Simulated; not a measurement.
**Worked example: C2H3N + C4H10O → C2H2O + C4H11N**

Species: C2H3N `C#CN`, singlet; C4H10O (2-methyl-1-propanol) `CC(C)CO`, singlet; C2H2O (ethynol) `C#CO`, singlet; C4H11N (isobutylamine) `CC(C)CN`, singlet. The partners trade NH2 for OH; both sit on C, so the bond types are kept.

Shapes, held fixed at every level: PBE0-D4/def2-TZVP. Flexible molecules stand in one conformer, not always the lowest. Programs: an electronic-structure code. Electronic energies: no zero-point or thermal term.

At CCSD(T)/CBS estimate; 1 Eh = 2625.50 kJ/mol:

```
species  energy (Eh)
  C2H3N  -132.528926
 C4H10O  -233.406904
  C2H2O  -152.383799
 C4H11N  -213.540719
```

Work out ΔE of the reaction at this level.


1. Products less reactants: (-152.383799) + (-213.540719) − [(-132.528926) + (-233.406904)] = 0.011312 Eh = +29.7 kJ/mol.

Other levels give +28.4 (CCSD(T)/def2-TZVPP) to +31.4 kJ/mol (B3LYP-D4/def2-TZVPP). No measured value is set beside it here. The CBS estimate extrapolates MP2 from def2-TZVPP and def2-QZVPP and adds CCSD(T) − MP2 in the triple-zeta set, cores frozen.

Cost: 23 of the runs behind this (inputs of 5 to 16 atoms) took 0.45 s to 16 min of wall time each (median 3.5 s), on 2 to 4 threads of Arm Neoverse V2 or Intel Xeon Platinum 8488C (where recorded). Some hosts were shared, so the times are rough. The program was a development build.
